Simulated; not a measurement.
**Nudged elastic band run: C4H10N2**

The input (input.yaml):

```yaml
crystal:
  periodic: [false, false, false]
  atoms:
    - { symbol: C, position_ang: [-1.861176, -0.538234, -0.263357] }
    - { symbol: C, position_ang: [-0.54636, -0.847202, -0.271375] }
    - { symbol: "N", position_ang: [0.065474, -1.576075, -1.28648] }
    - { symbol: C, position_ang: [0.38846, -0.420942, 0.837224] }
    - { symbol: C, position_ang: [1.231071, 0.828091, 0.473574] }
    - { symbol: "N", position_ang: [0.492558, 2.061351, 0.258568] }
    - { symbol: H, position_ang: [-2.30864, -0.042687, 0.598836] }
    - { symbol: H, position_ang: [-2.523746, -0.81772, -1.087627] }
    - { symbol: H, position_ang: [-0.448709, -1.65831, -2.157219] }
    - { symbol: H, position_ang: [1.055061, -1.408766, -1.43251] }
    - { symbol: H, position_ang: [1.065965, -1.258835, 1.083141] }
    - { symbol: H, position_ang: [-0.197113, -0.203072, 1.744382] }
    - { symbol: H, position_ang: [1.824108, 0.61571, -0.435908] }
    - { symbol: H, position_ang: [1.970267, 0.997352, 1.275287] }
    - { symbol: H, position_ang: [-0.258932, 1.901049, -0.415345] }
    - { symbol: H, position_ang: [0.028711, 2.345588, 1.123111] }
basis:
  gaussian: { orbitals: def2-SVP }
hamiltonian:
  xc: b3lyp
neb:
  order_check: false
  images: 5
  f_tol: 0.03
  max_iterations: 60
  final_atoms:
    - { symbol: C, position_ang: [-1.86124758, -0.57199017, -0.25073869] }
    - { symbol: C, position_ang: [-0.53094499, -0.78992991, -0.31081038] }
    - { symbol: "N", position_ang: [0.11769519, -1.27429094, -1.44603546] }
    - { symbol: C, position_ang: [0.40439252, -0.39639203, 0.80903816] }
    - { symbol: C, position_ang: [1.2435467, 0.86662555, 0.49016853] }
    - { symbol: "N", position_ang: [0.49706629, 2.09799642, 0.2952642] }
    - { symbol: H, position_ang: [-2.31024554, -0.11903876, 0.63362394] }
    - { symbol: H, position_ang: [-2.52696742, -0.83843951, -1.07644087] }
    - { symbol: H, position_ang: [-0.4828253, -1.67956795, -2.15699275] }
    - { symbol: H, position_ang: [0.94104528, -1.8431015, -1.27252839] }
    - { symbol: H, position_ang: [1.09300838, -1.23622716, 1.02554723] }
    - { symbol: H, position_ang: [-0.18075224, -0.22547542, 1.72673503] }
    - { symbol: H, position_ang: [1.84000207, 0.67577011, -0.41818855] }
    - { symbol: H, position_ang: [1.96664109, 1.0195212, 1.3101644] }
    - { symbol: H, position_ang: [-0.19145955, 1.97199303, -0.4487947] }
    - { symbol: H, position_ang: [-0.04195587, 2.31984505, 1.13429029] }
  initial_path:
    images:
      - { positions_ang: [[-1.861176, -0.538234, -0.263357], [-0.54636, -0.847202, -0.271375], [0.065474, -1.576075, -1.28648], [0.38846, -0.420942, 0.837224], [1.231071, 0.828091, 0.473574], [0.492558, 2.061351, 0.258568], [-2.30864, -0.042687, 0.598836], [-2.523746, -0.81772, -1.087627], [-0.448709, -1.65831, -2.157219], [1.055061, -1.408766, -1.43251], [1.065965, -1.258835, 1.083141], [-0.197113, -0.203072, 1.744382], [1.824108, 0.61571, -0.435908], [1.970267, 0.997352, 1.275287], [-0.258932, 1.901049, -0.415345], [0.028711, 2.345588, 1.123111]] }
      - { positions_ang: [[-1.84312738, -0.5683956, -0.2578947], [-0.54343769, -0.82962306, -0.29182917], [0.04590613, -1.52573432, -1.33282131], [0.41096471, -0.40263626, 0.82631268], [1.24452122, 0.8297535, 0.47684411], [0.50060088, 2.0721094, 0.26818034], [-2.29964047, -0.0628206, 0.60253335], [-2.51226765, -0.83980455, -1.07635817], [-0.49732941, -1.6463062, -2.14941631], [1.04680089, -1.47979473, -1.40870066], [1.0500544, -1.24918823, 1.08283525], [-0.19303218, -0.1906749, 1.74003601], [1.829682, 0.63533115, -0.42223151], [1.95679504, 1.0010085, 1.30321928], [-0.21652013, 1.90714133, -0.43849414], [-0.00297138, 2.32693258, 1.12208695]] }
      - { positions_ang: [[-1.82507877, -0.5985572, -0.2524324], [-0.54051537, -0.81204411, -0.31228335], [0.02633826, -1.47539365, -1.37916262], [0.43346941, -0.38433053, 0.81540135], [1.25797145, 0.83141599, 0.48011422], [0.50864376, 2.08286779, 0.27779268], [-2.29064093, -0.08295419, 0.6062307], [-2.50078929, -0.86188909, -1.06508934], [-0.54594981, -1.63430241, -2.14161361], [1.03854078, -1.55082345, -1.38489131], [1.0341438, -1.23954146, 1.08252951], [-0.18895137, -0.1782778, 1.73569001], [1.835256, 0.6549523, -0.40855503], [1.94332309, 1.004665, 1.33115157], [-0.17410825, 1.91323366, -0.46164328], [-0.03465375, 2.30827715, 1.1210629]] }
      - { positions_ang: [[-1.80703015, -0.6287188, -0.2469701], [-0.53759306, -0.79446517, -0.33273752], [0.0067704, -1.42505297, -1.42550393], [0.45597412, -0.36602479, 0.80449003], [1.27142167, 0.83307849, 0.48338432], [0.51668664, 2.09362619, 0.28740503], [-2.2816414, -0.10308779, 0.60992804], [-2.48931094, -0.88397364, -1.05382051], [-0.59457022, -1.62229861, -2.13381092], [1.03028067, -1.62185218, -1.36108197], [1.0182332, -1.22989469, 1.08222376], [-0.18487055, -0.1658807, 1.73134402], [1.84083, 0.67457346, -0.39487854], [1.92985113, 1.0083215, 1.35908385], [-0.13169638, 1.91932599, -0.48479242], [-0.06633613, 2.28962173, 1.12003886]] }
      - { positions_ang: [[-1.82510263, -0.60980926, -0.2482263], [-0.53537704, -0.79295341, -0.32542848], [0.04374533, -1.37479896, -1.43234778], [0.43878025, -0.37614721, 0.80600607], [1.26213001, 0.84426084, 0.48564573], [0.51014653, 2.09508293, 0.29002475], [-2.29117611, -0.10840478, 0.61782668], [-2.5018631, -0.8687956, -1.06136063], [-0.55732191, -1.64138839, -2.1415382], [1.00053554, -1.69560196, -1.33156411], [1.04315826, -1.23200552, 1.06333159], [-0.18349778, -0.18574561, 1.72980769], [1.84055402, 0.67497234, -0.40264854], [1.94211445, 1.01205473, 1.34277737], [-0.15161744, 1.93688167, -0.47279318], [-0.05820938, 2.29969617, 1.12478933]] }
      - { positions_ang: [[-1.8431751, -0.59089971, -0.24948249], [-0.53316101, -0.79144166, -0.31811943], [0.08072026, -1.32454495, -1.43919162], [0.42158638, -0.38626962, 0.80752212], [1.25283835, 0.85544319, 0.48790713], [0.50360641, 2.09653968, 0.29264447], [-2.30071083, -0.11372177, 0.62572531], [-2.51441526, -0.85361756, -1.06890075], [-0.52007361, -1.66047817, -2.14926547], [0.97079041, -1.76935173, -1.30204625], [1.06808332, -1.23411634, 1.04443941], [-0.18212501, -0.20561051, 1.72827136], [1.84027804, 0.67537122, -0.41041855], [1.95437777, 1.01578797, 1.32647089], [-0.17153849, 1.95443735, -0.46079394], [-0.05008262, 2.30977061, 1.12953981]] }
      - { positions_ang: [[-1.86124758, -0.57199017, -0.25073869], [-0.53094499, -0.78992991, -0.31081038], [0.11769519, -1.27429094, -1.44603546], [0.40439252, -0.39639203, 0.80903816], [1.2435467, 0.86662555, 0.49016853], [0.49706629, 2.09799642, 0.2952642], [-2.31024554, -0.11903876, 0.63362394], [-2.52696742, -0.83843951, -1.07644087], [-0.4828253, -1.67956795, -2.15699275], [0.94104528, -1.8431015, -1.27252839], [1.09300838, -1.23622716, 1.02554723], [-0.18075224, -0.22547542, 1.72673503], [1.84000207, 0.67577011, -0.41818855], [1.96664109, 1.0195212, 1.3101644], [-0.19145955, 1.97199303, -0.4487947], [-0.04195587, 2.31984505, 1.13429029]] }
```

Command:

```bash
$ dft run input.yaml --threads 2 --pin off --max-ram 3072MiB --backend cpu --events-out ev --progress --plain --runs-dir out
```

Output, in part (warnings, iteration lines, the closing report on the highest movable image, with atoms numbered from 0):

```
NEB end point (image 0): max|allowed force component| = 1.001e-2 eV/Å (the criterion of neb.relax_end_points is 1.000e-2)
NEB end point (image 6): max|allowed force component| = 1.395e-2 eV/Å (the criterion of neb.relax_end_points is 1.000e-2)
NEB iter   1: max|band force component| = 4.815e0 eV/Å  barrier→ = 0.6809 eV  barrier← = 0.6968 eV  Δτ_max = 0.1057 Å  (182 SCF iters)
NEB iter   2: max|band force component| = 1.439e0 eV/Å  barrier→ = 0.1201 eV  barrier← = 0.1360 eV  Δτ_max = 0.1083 Å  (142 SCF iters)
NEB iter   3: max|band force component| = 7.085e-1 eV/Å  barrier→ = 0.0417 eV  barrier← = 0.0576 eV  Δτ_max = 0.0613 Å  (143 SCF iters)
NEB iter   4: max|band force component| = 4.077e-1 eV/Å  barrier→ = 0.0230 eV  barrier← = 0.0388 eV  CI = image 3  Δτ_max = 0.0523 Å  (143 SCF iters)
NEB iter   5: max|band force component| = 1.236e-1 eV/Å  barrier→ = 0.0222 eV  barrier← = 0.0381 eV  CI = image 3  Δτ_max = 0.0242 Å  (143 SCF iters)
NEB iter   6: max|band force component| = 4.450e-2 eV/Å  barrier→ = 0.0215 eV  barrier← = 0.0374 eV  CI = image 3  Δτ_max = 0.0206 Å  (142 SCF iters)
NEB iter   7: max|band force component| = 4.080e-2 eV/Å  barrier→ = 0.0212 eV  barrier← = 0.0371 eV  CI = image 3  Δτ_max = 0.0212 Å  (145 SCF iters)
NEB iter   8: max|band force component| = 3.099e-2 eV/Å  barrier→ = 0.0211 eV  barrier← = 0.0370 eV  CI = image 3  Δτ_max = 0.0247 Å  (133 SCF iters)
NEB iter   9: max|band force component| = 2.321e-2 eV/Å  barrier→ = 0.0209 eV  barrier← = 0.0368 eV  CI = image 3  Δτ_max = 0.0000 Å  (280 SCF iters)
Total energy: -7285.32489924 eV, -267.7307518766 hartree
Atom 0 at    -1.868980    -0.541013    -0.246586 Å, force    -0.006412     0.002839    -0.000916 eV/Å
Atom 1 at    -0.546510    -0.820470    -0.289085 Å, force     0.005458    -0.013098     0.006061 eV/Å
Atom 2 at     0.072116    -1.436656    -1.356589 Å, force    -0.003494    -0.000180    -0.006246 eV/Å
Atom 3 at     0.395233    -0.412637     0.821854 Å, force    -0.010881    -0.004900    -0.015103 eV/Å
Atom 4 at     1.232201     0.844722     0.478196 Å, force     0.007762     0.014983     0.000898 eV/Å
Atom 5 at     0.485958     2.074394     0.269237 Å, force     0.009452    -0.003849     0.000130 eV/Å
Atom 6 at    -2.303701    -0.061741     0.630515 Å, force     0.001378    -0.000269     0.001120 eV/Å
Atom 7 at    -2.543167    -0.809636    -1.064933 Å, force     0.004880     0.001533    -0.003421 eV/Å
Atom 8 at    -0.442695    -1.674678    -2.192235 Å, force    -0.004781     0.003735     0.006848 eV/Å
Atom 9 at     1.063369    -1.620524    -1.349605 Å, force     0.005958    -0.002146     0.003650 eV/Å
Atom 10 at     1.079017    -1.252156     1.049609 Å, force     0.001689     0.002355     0.000162 eV/Å
Atom 11 at    -0.187166    -0.220827     1.736434 Å, force    -0.002699     0.000415     0.004171 eV/Å
Atom 12 at     1.829336     0.643060    -0.429344 Å, force    -0.002879    -0.001117    -0.001205 eV/Å
Atom 13 at     1.962153     1.011224     1.289065 Å, force     0.002180     0.000790     0.000494 eV/Å
Atom 14 at    -0.244735     1.919719    -0.428132 Å, force    -0.003940    -0.001763    -0.002488 eV/Å
Atom 15 at    -0.005431     2.334517     1.125900 Å, force    -0.003672     0.000675     0.005845 eV/Å
Dipole moment:     0.132894    -0.301300    -0.107912 e Å
```

The run converged. A vibrational analysis at the climbing image gives one clearly imaginary mode, 375i cm⁻¹: a first-order saddle point.

Final band (atoms are numbered from 1 in the order of the input):

```
image  path coordinate (Å)  energy (eV)  height of N3 over the plane of its neighbours (Å)
    0                 0.00        0.000                                               0.25
    1                 0.11        0.002                                               0.22
    2                 0.22        0.013                                               0.13
    3                 0.33        0.021                                               0.02
    4                 0.46        0.008                                              -0.12
    5                 0.60       -0.011                                              -0.22
    6                 0.73       -0.016                                              -0.27
```

The run took 3.8 min on 2 threads of Intel(R) Xeon(R) Platinum 8488C (Sapphire Rapids) (shared host), peak memory 0.38 GiB.
